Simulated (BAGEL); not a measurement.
# CHClF2 (difluorochloromethane): CIS/def2-SVP (density fitting with svp-jkfit)

Wanted: the excited states of CHClF2 (difluorochloromethane). 

The results are computed with BAGEL 1.2.2.

### 1 The system as given

CHClF2: 5 atoms, total charge 0, spin state singlet. As SMILES, `FC(F)Cl`. The start is not the relaxed shape.

Bond lengths: F1–C2 1.329 Å, C2–F3 1.277 Å, C2–Cl4 1.744 Å, C2–H5 0.955 Å. Angles: F1–C2–F3 109.7°, F1–C2–Cl4 111.5°, F3–C2–Cl4 108.9°, F1–C2–H5 109.0°, F3–C2–H5 115.2°, Cl4–C2–H5 102.4°.

### 2 The excited states at CIS/def2-SVP (density fitting with svp-jkfit)

The input, calc.json:

```json
{ "bagel": [

{
  "title": "molecule",
  "basis": "svp",
  "df_basis": "svp-jkfit",
  "angstrom": "true",
  "geometry": [
    { "atom": "F", "xyz": [    0.014958,   -0.659770,    1.202963 ] },
    { "atom": "C", "xyz": [    0.137265,   -0.030823,    0.038249 ] },
    { "atom": "F", "xyz": [    0.920723,   -0.688951,   -0.725946 ] },
    { "atom": "Cl", "xyz": [   -1.405849,    0.151370,   -0.754580 ] },
    { "atom": "H", "xyz": [    0.393958,    0.875158,    0.199728 ] }
  ]
},
{ "title": "hf", "charge": 0 },
{ "title": "cis", "nstate": 4 }

]}
```

On the command line:

```
BAGEL_NUM_THREADS=1 BAGEL calc.json > calc.out
```

The program printed:

```text
* using 1 threads per process

  ===============================================================
  ===============================================================

  *** Geometry ***

  { "atom" : "F", "xyz" : [      0.028267,     -1.246785,      2.273271 ] },
  { "atom" : "C", "xyz" : [      0.259393,     -0.058247,      0.072280 ] },
  { "atom" : "F", "xyz" : [      1.739914,     -1.301929,     -1.371839 ] },
  { "atom" : "Cl", "xyz" : [     -2.656670,      0.286048,     -1.425950 ] },
  { "atom" : "H", "xyz" : [      0.744473,      1.653809,      0.377431 ] },

  Number of auxiliary basis functions:      375

  Since a DF basis is specified, we compute 2- and 3-index integrals:
    o Being stored without compression. Storage requirement is 0.013 GB

  Number of basis functions:       65
  Number of electrons      :       42

    * METHOD: MOLECULE                             0.10

  *** RHF ***

  === Nuclear Repulsion ===
   171.9353767798

      * DIIS with orbital gradients will be used.

  === RHF iteration (svp) ===
      0       -696.31308501          0.02131264           0.03
      1       -696.41378337          0.01359818           0.03
      2       -696.46137778          0.00129926           0.03
      3       -696.46241619          0.00021558           0.03
      4       -696.46244846          0.00008806           0.03
      5       -696.46245337          0.00002742           0.03
      6       -696.46245382          0.00000741           0.03
      7       -696.46245385          0.00000187           0.03
      8       -696.46245385          0.00000052           0.03
      9       -696.46245385          0.00000026           0.03
     10       -696.46245385          0.00000007           0.03
     11       -696.46245385          0.00000002           0.03
     12       -696.46245385          0.00000001           0.03
    * SCF iteration converged.

    * Permanent dipole moment:
           (   -0.270040,    -0.582802,    -0.035870) a.u.

    * METHOD: HF                                   0.43

  === CIS iteration ===

        0     0     0.38916445     0.00381831      0.02
        0     1     0.39257888     0.00370431      0.00
        0     2     0.48218167     0.00195437      0.00
        0     3     0.49548847     0.00169033      0.00

        1     0     0.37123602     0.00096955      0.02
        1     1     0.37564739     0.00093555      0.00
        1     2     0.47408045     0.00088007      0.00
        1     3     0.49022211     0.00062413      0.00

        2     0     0.37030748     0.00030666      0.02
        2     1     0.37474947     0.00036274      0.00
        2     2     0.47152390     0.00077043      0.00
        2     3     0.48931056     0.00036260      0.00

        3     0     0.37020091     0.00009897      0.02
        3     1     0.37463245     0.00012260      0.00
        3     2     0.46914636     0.00112969      0.00
        3     3     0.48892013     0.00054040      0.00

        4     0     0.37019093     0.00003188      0.02
        4     1     0.37461487     0.00005388      0.00
        4     2     0.46643787     0.00091201      0.00
        4     3     0.48558004     0.00141438      0.00

        5     0     0.37018988     0.00001156      0.02
        5     1     0.37461153     0.00002290      0.00
        5     2     0.46500693     0.00070729      0.00
        5     3     0.48230847     0.00109880      0.00

        6     0     0.37018979     0.00000395      0.02
        6     1     0.37461125     0.00000646      0.00
        6     2     0.46453382     0.00026622      0.00
        6     3     0.48111277     0.00049168      0.00

        7     0     0.37018978     0.00000114      0.02
        7     1     0.37461123     0.00000163      0.00
        7     2     0.46447455     0.00009856      0.00
        7     3     0.48090160     0.00020978      0.00

        8     0     0.37018978     0.00000036      0.02
        8     1     0.37461122     0.00000056      0.00
        8     2     0.46446647     0.00003868      0.00
        8     3     0.48086230     0.00008411      0.00

        9 *   0     0.37018978     0.00000020      0.01
        9 *   1     0.37461122     0.00000031      0.00
        9     2     0.46446574     0.00001460      0.00
        9     3     0.48085868     0.00003431      0.00

       10 *   0     0.37018978     0.00000018      0.01
       10 *   1     0.37461122     0.00000034      0.00
       10     2     0.46446566     0.00000652      0.00
       10     3     0.48085824     0.00001524      0.00

       11 *   0     0.37018978     0.00000019      0.01
       11 *   1     0.37461122     0.00000031      0.00
       11     2     0.46446565     0.00000232      0.00
       11     3     0.48085817     0.00000541      0.00

       12 *   0     0.37018978     0.00000019      0.01
       12 *   1     0.37461122     0.00000029      0.00
       12     2     0.46446565     0.00000089      0.00
       12     3     0.48085816     0.00000244      0.00

       13 *   0     0.37018978     0.00000015      0.01
       13 *   1     0.37461122     0.00000029      0.00
       13 *   2     0.46446565     0.00000038      0.00
       13     3     0.48085816     0.00000110      0.00

       14 *   0     0.37018978     0.00000017      0.01
       14 *   1     0.37461122     0.00000029      0.00
       14 *   2     0.46446565     0.00000020      0.00
       14     3     0.48085816     0.00000044      0.00

    * CIS converged

    * Permanent dipole moment: Transition 0 -> 0
           (   -0.117271,     0.063371,    -0.053164) a.u.

    * Permanent dipole moment: Transition 0 -> 1
           (   -0.029386,     0.005049,     0.047535) a.u.

    * Permanent dipole moment: Transition 0 -> 2
           (    0.525417,     0.055207,     0.274017) a.u.

    * Permanent dipole moment: Transition 0 -> 3
           (   -0.308639,    -0.029161,    -0.140405) a.u.

    * METHOD: CIS                                  0.30

  ===============================================================
```

Wall time 0.97 s (1 thread of Arm Neoverse V2, shared host).

The roots found:

```csv
excited state,energy (eV),strength
1,10.073,0.0102
2,10.194,0.0016
3,12.639,0.2193
4,13.085,0.0743
```

### 3 What came out

At CIS/def2-SVP (density fitting with svp-jkfit):

```
                         quantity          value
ground-state or mean-field energy  -696.46245 Eh
         lowest excitation energy       10.07 eV
```

**Reading.** The brightest of the 4 transitions from the ground state lies at 12.64 eV (98 nm, f = 0.219); the lowest, at 10.07 eV, has f = 0.010.
